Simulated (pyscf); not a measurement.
Elementary routes open to oxirane + OH• in the gas phase (doublet surface):
A. •H₂C–CH₂–O–OH (C–O broken; O–O formed)
B. •O–CH₂–CH₂–OH (C–O broken; C–O formed)

Structures and frequencies: ωB97X-D3(BJ)/def2-SVP in PySCF.

### Question
Rank the routes by free-energy barrier at 298 K, lowest first, for ωB97M-D3(BJ)/def2-TZVP energies (ideal gas, 1 atm, RRHO with modes under 100 cm⁻¹ raised to 100, one conformer, R ln 2 for chiral ones without a mode under 150 cm⁻¹).

### Answer
B (22.4 kcal/mol), A (40.8 kcal/mol)

Route B is the fastest of these, ahead of the next by 18.4 kcal/mol. The most stable products are those of B (ΔG = -28.6 kcal/mol), so kinetics and thermodynamics agree. At 1200 K B is still the fastest. A: On the reactant side the descent ends in a complex, 6.8 kcal/mol under the separated species and 40.7 kcal/mol under the saddle at ωB97X-D3(BJ)/def2-TZVP. B: On the product side the descent ends in a point that may be a rotor saddle (no frequency run), 2.4 kcal/mol over the lowest minimum found and 51.5 kcal/mol under the saddle at ωB97X-D3(BJ)/def2-TZVP. Under all of these lies the exit to cyclic C₂H₃O (SMILES [CH]1CO1) [doublet] + H₂O by hydrogen abstraction. Only these routes are compared; each barrier is that of the saddle found, and lower ones may exist. An unrestricted DFT solution here is markedly spin-contaminated. Left out: orbital degeneracy and the spin-orbit lowering of OH.
